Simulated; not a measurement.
A nudged elastic band was laid between two geometries of C₃H₆FNS (12 atoms, charge 0, multiplicity 1).

Theory: RKS PBE0-D4/def2-SVP.

```yaml
movable_images: 9
climbing_image: yes
spring: 5.0 eV/Å²
optimiser: quadratic models (default)
start_path: through a guess of the saddle point
force_threshold: 0.03 eV/Å
iteration_limit: 48
end_points: relaxed
```

First end point:

```xyz
12
Properties=species:S:1:pos:R:3
F -1.882 -1.156 0.858
C -1.292 -0.619 -0.251
N 0.038 -1.078 -0.379
C 0.918 -0.233 0.405
C 0.552 1.229 0.132
S -1.259 1.227 -0.065
H -1.900 -0.895 -1.125
H 0.312 -1.112 -1.357
H 0.759 -0.460 1.471
H 1.969 -0.454 0.168
H 1.027 1.605 -0.788
H 0.833 1.890 0.965
```

Last end point:

```xyz
12
Properties=species:S:1:pos:R:3
F -2.037 -1.404 0.821
C -2.031 -0.599 -0.233
N 0.744 -0.868 -0.346
C 1.030 0.161 0.527
C 1.127 1.460 0.210
S -2.164 0.993 -0.137
H -1.969 -1.191 -1.156
H 0.913 -0.677 -1.328
H 1.085 -0.151 1.576
H 1.043 -1.793 -0.067
H 1.053 1.810 -0.823
H 1.283 2.204 0.991
```

(1) Which bonds break or form, and what moves?

(2) Give the energies along the band, and the barrier.

(3) What is the geometry of the highest image?

The band took 29 iterations and about 30 core-minutes.

## Answers

(1) Bonds broken: C2–N3, C4–H10, C5–S6. Bonds formed: N3–H10. C3H6FNS becomes C2H5N + CHFS.

(2) It converged. The highest image is number 4 of 0 to 10, 3.71 eV above the first end and 2.12 eV above the last; the last end lies 1.58 eV above the first. Neighbouring images differ by up to 1.6 eV, so the band resolves the path poorly. A vibrational analysis at the climbing image gives one clearly imaginary mode, 1494i cm⁻¹: a first-order saddle point. The orbitals stay closed-shell, which can raise the energy where a bond breaks towards radicals; this wasn't checked here.

```csv
image,path coordinate (Å),energy (eV),C2–N3 (Å),C4–H10 (Å),C5–S6 (Å)
0,0.00,0.00,1.41,1.10,1.82
1,0.40,0.16,1.41,1.10,1.84
2,0.80,1.00,1.39,1.11,1.87
3,1.20,2.61,1.40,1.19,1.89
4,1.60,3.71,1.49,1.45,1.92
5,2.00,3.10,1.59,1.78,2.01
6,2.40,2.55,1.83,1.97,2.33
7,2.81,2.00,2.20,2.04,2.66
8,3.21,1.69,2.50,2.06,2.95
9,3.61,1.60,2.68,2.05,3.21
10,4.01,1.58,2.79,2.04,3.34
```

(3) 
```xyz
12
Properties=species:S:1:pos:R:3:forces:R:3
F -1.612 -1.208 0.940 0.00 0.00 0.00
C -1.218 -0.634 -0.222 0.00 0.00 0.00
N 0.227 -0.935 -0.405 0.00 0.00 0.00
C 1.039 -0.033 0.468 0.00 0.00 0.00
C 0.591 1.340 0.148 0.00 0.00 0.00
S -1.288 1.168 -0.198 0.00 0.00 0.00
H -1.823 -1.045 -1.045 0.00 0.00 0.00
H 0.480 -0.799 -1.384 0.00 0.00 0.00
H 0.760 -0.321 1.490 0.00 0.00 0.00
H 1.189 -1.411 0.037 0.00 0.00 0.00
H 1.003 1.778 -0.774 0.00 0.00 0.00
H 0.729 2.045 0.980 0.00 0.00 0.00
```

Time of the run: 15 min on 2 threads of Arm Neoverse V1, with other jobs on the host, peak memory 0.29 GiB.
